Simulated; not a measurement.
## Nudged elastic band run: C$_{2}$H$_{7}$FN$_{2}$

Input:

```yaml
crystal:
  periodic: [false, false, false]
  atoms:
    - { symbol: "N", position_ang: [-1.334269, -0.549763, 0.333385] }
    - { symbol: C, position_ang: [0.062011, -0.568334, 0.754908] }
    - { symbol: C, position_ang: [0.809807, 0.475351, -0.055314] }
    - { symbol: "N", position_ang: [0.627131, 0.291673, -1.417604] }
    - { symbol: F, position_ang: [0.214331, 1.773222, 0.432718] }
    - { symbol: H, position_ang: [-1.789622, 0.330292, 0.537979] }
    - { symbol: H, position_ang: [-1.881941, -1.354532, 0.598464] }
    - { symbol: H, position_ang: [0.483681, -1.55401, 0.539838] }
    - { symbol: H, position_ang: [0.217803, -0.349549, 1.822329] }
    - { symbol: H, position_ang: [1.860944, 0.567757, 0.220644] }
    - { symbol: H, position_ang: [1.109095, 0.897106, -2.059777] }
    - { symbol: H, position_ang: [-0.30217, -0.014312, -1.67357] }
basis:
  gaussian: { orbitals: "6-31G" }
hamiltonian:
  xc: r2scanh
neb:
  order_check: false
  images: 2
  f_tol: 0.03
  max_iterations: 60
  climbing: true
  final_atoms:
    - { symbol: "N", position_ang: [-1.33340775, -0.54949781, 0.33305742] }
    - { symbol: C, position_ang: [0.06224906, -0.5683322, 0.75577837] }
    - { symbol: C, position_ang: [0.80955835, 0.47528016, -0.05506862] }
    - { symbol: "N", position_ang: [0.62617941, 0.29202863, -1.41728346] }
    - { symbol: F, position_ang: [0.21540586, 1.77316972, 0.43336194] }
    - { symbol: H, position_ang: [-1.8808319, -1.35489183, 0.59678319] }
    - { symbol: H, position_ang: [-1.78941136, 0.33053722, 0.53592906] }
    - { symbol: H, position_ang: [0.48411347, -1.5540627, 0.54136321] }
    - { symbol: H, position_ang: [0.21729736, -0.34881988, 1.82317903] }
    - { symbol: H, position_ang: [1.86099934, 0.56660043, 0.2195487] }
    - { symbol: H, position_ang: [1.10748358, 0.89791878, -2.0596321] }
    - { symbol: H, position_ang: [-0.30283442, -0.01502953, -1.67301673] }
  initial_path:
    images:
      - { positions_ang: [[-1.334269, -0.549763, 0.333385], [0.062011, -0.568334, 0.754908], [0.809807, 0.475351, -0.055314], [0.627131, 0.291673, -1.417604], [0.214331, 1.773222, 0.432718], [-1.789622, 0.330292, 0.537979], [-1.881941, -1.354532, 0.598464], [0.483681, -1.55401, 0.539838], [0.217803, -0.349549, 1.822329], [1.860944, 0.567757, 0.220644], [1.109095, 0.897106, -2.059777], [-0.30217, -0.014312, -1.67357]] }
      - { positions_ang: [[-1.30780886, -0.62427524, 0.35114928], [0.07309448, -0.53818432, 0.74267792], [0.80059736, 0.58091834, -0.01400999], [0.60986974, 0.55549567, -1.41534032], [0.33712638, 1.78979985, 0.4986022], [-1.71007278, 0.27377168, 0.09300021], [-1.75650675, -1.47837057, 0.59519243], [0.56109822, -1.49207893, 0.50331246], [0.17272947, -0.34997411, 1.84838985], [1.89465741, 0.56099035, 0.21412975], [0.8133121, 0.13334683, -1.86487861], [-0.41129577, 0.53346143, -1.51822519]] }
      - { positions_ang: [[-1.30752178, -0.62418684, 0.35104008], [0.07317384, -0.53818372, 0.74296805], [0.80051447, 0.58089473, -0.0139282], [0.60955255, 0.55561422, -1.41523347], [0.33748466, 1.78978243, 0.49881685], [-1.74047608, -0.28795626, 0.11260161], [-1.72566354, -0.91668083, 0.57434745], [0.56124238, -1.4920965, 0.50382086], [0.17256092, -0.34973106, 1.84867319], [1.89467586, 0.56060483, 0.21376465], [0.81277496, 0.13361776, -1.86483031], [-0.41151724, 0.53322226, -1.51804076]] }
      - { positions_ang: [[-1.33340775, -0.54949781, 0.33305742], [0.06224906, -0.5683322, 0.75577837], [0.80955835, 0.47528016, -0.05506862], [0.62617941, 0.29202863, -1.41728346], [0.21540586, 1.77316972, 0.43336194], [-1.8808319, -1.35489183, 0.59678319], [-1.78941136, 0.33053722, 0.53592906], [0.48411347, -1.5540627, 0.54136321], [0.21729736, -0.34881988, 1.82317903], [1.86099934, 0.56660043, 0.2195487], [1.10748358, 0.89791878, -2.0596321], [-0.30283442, -0.01502953, -1.67301673]] }
```

Run as:

```bash
$ dft run input.yaml --threads 1 --pin off --max-ram 2048MiB --backend cpu --events-out ev --progress --plain --runs-dir out
```

Output, in part (warnings, iteration lines, the closing report on the highest movable image, with atoms numbered from 0):

```
NEB end point (image 0): max|allowed force component| = 1.289e-2 eV/Å (the criterion of neb.relax_end_points is 1.000e-2)
NEB end point (image 3): max|allowed force component| = 7.964e-3 eV/Å (the criterion of neb.relax_end_points is 1.000e-2)
NEB iter   1: max|band force component| = 1.409e2 eV/Å  barrier→ = 36.3912 eV  barrier← = 36.3912 eV  Δτ_max = 0.1905 Å  (93 SCF iters)
NEB iter   2: max|band force component| = 2.446e1 eV/Å  barrier→ = 10.4863 eV  barrier← = 10.4863 eV  Δτ_max = 0.2000 Å  (57 SCF iters)
NEB iter   3: max|band force component| = 1.326e1 eV/Å  barrier→ = 6.4516 eV  barrier← = 6.4516 eV  Δτ_max = 0.2000 Å  (54 SCF iters)
NEB iter   4: max|band force component| = 8.063e0 eV/Å  barrier→ = 3.3241 eV  barrier← = 3.3241 eV  Δτ_max = 0.1986 Å  (54 SCF iters)
NEB iter   5: max|band force component| = 4.892e0 eV/Å  barrier→ = 1.7199 eV  barrier← = 1.7199 eV  Δτ_max = 0.1984 Å  (53 SCF iters)
NEB iter   6: max|band force component| = 2.821e0 eV/Å  barrier→ = 1.0208 eV  barrier← = 1.0208 eV  Δτ_max = 0.1963 Å  (52 SCF iters)
NEB iter   7: max|band force component| = 4.516e0 eV/Å  barrier→ = 1.2636 eV  barrier← = 1.2636 eV  Δτ_max = 0.1012 Å  (55 SCF iters)
NEB iter   8: max|band force component| = 3.065e0 eV/Å  barrier→ = 0.7018 eV  barrier← = 0.7018 eV  Δτ_max = 0.0989 Å  (52 SCF iters)
NEB iter   9: max|band force component| = 1.331e0 eV/Å  barrier→ = 0.4030 eV  barrier← = 0.4030 eV  Δτ_max = 0.1942 Å  (52 SCF iters)
NEB iter  10: max|band force component| = 1.247e0 eV/Å  barrier→ = 0.3053 eV  barrier← = 0.3053 eV  Δτ_max = 0.0658 Å  (52 SCF iters)
NEB iter  11: max|band force component| = 3.426e-1 eV/Å  barrier→ = 0.3031 eV  barrier← = 0.3031 eV  CI = image 1  Δτ_max = 0.1812 Å  (46 SCF iters)
NEB iter  12: max|band force component| = 1.830e-1 eV/Å  barrier→ = 0.3391 eV  barrier← = 0.3391 eV  CI = image 1  Δτ_max = 0.0593 Å  (50 SCF iters)
NEB iter  13: max|band force component| = 9.189e-2 eV/Å  barrier→ = 0.3378 eV  barrier← = 0.3378 eV  CI = image 1  Δτ_max = 0.0130 Å  (47 SCF iters)
NEB iter  14: max|band force component| = 3.894e-2 eV/Å  barrier→ = 0.3370 eV  barrier← = 0.3370 eV  CI = image 1  Δτ_max = 0.0047 Å  (46 SCF iters)
NEB iter  15: max|band force component| = 2.235e-2 eV/Å  barrier→ = 0.3369 eV  barrier← = 0.3369 eV  CI = image 1  Δτ_max = 0.0000 Å  (90 SCF iters)
Total energy: -7877.91138891 eV, -289.5079037023 hartree
Atom 0 at    -1.397687    -0.675280     0.526100 Å, force     0.004465    -0.001475     0.009191 eV/Å
Atom 1 at     0.058054    -0.697732     0.686889 Å, force    -0.022372     0.003089    -0.003193 eV/Å
Atom 2 at     0.747862     0.462929    -0.017645 Å, force     0.006247     0.015843    -0.001221 eV/Å
Atom 3 at     0.657345     0.376355    -1.409821 Å, force     0.008176     0.010310    -0.014876 eV/Å
Atom 4 at     0.088915     1.690010     0.507286 Å, force     0.004787    -0.016998    -0.004934 eV/Å
Atom 5 at    -1.729339    -0.040893    -0.188554 Å, force     0.004345     0.001294    -0.000721 eV/Å
Atom 6 at    -1.897396    -0.516582     1.388658 Å, force    -0.005942    -0.002946     0.000779 eV/Å
Atom 7 at     0.484502    -1.627452     0.288540 Å, force     0.004113     0.002400     0.000621 eV/Å
Atom 8 at     0.306995    -0.650621     1.750526 Å, force     0.001439    -0.002698     0.000724 eV/Å
Atom 9 at     1.787083     0.581556     0.295127 Å, force     0.000811     0.000880    -0.000328 eV/Å
Atom 10 at     1.141434     1.059575    -1.967419 Å, force    -0.009407    -0.010597     0.009070 eV/Å
Atom 11 at    -0.170967    -0.016963    -1.825685 Å, force     0.003337     0.000900     0.004888 eV/Å
Dipole moment:     0.122530     0.004644    -0.188379 e Å
```

The run converged. Another band between the same ends (5 images) ends at a top of the same energy, where a vibrational analysis finds 1 clearly imaginary mode. So few images can step over the top or miss a turn of the path. Limits of this set-up: no polarisation functions.

Final band (atoms are numbered from 1 in the order of the input):

| image | path coordinate (Å) | energy (kJ/mol) | height of N1 over the plane of its neighbours (Å) |
| --- | --- | --- | --- |
| 0 | 0.00 | 0.0 | -0.28 |
| 1 | 1.54 | 32.5 | -0.31 |
| 2 | 2.66 | 13.9 | -0.26 |
| 3 | 3.79 | 0.0 | 0.28 |

Run time: 2.4 min on 1 thread of Arm Neoverse V2, with other jobs on the host, peak memory 0.15 GiB.
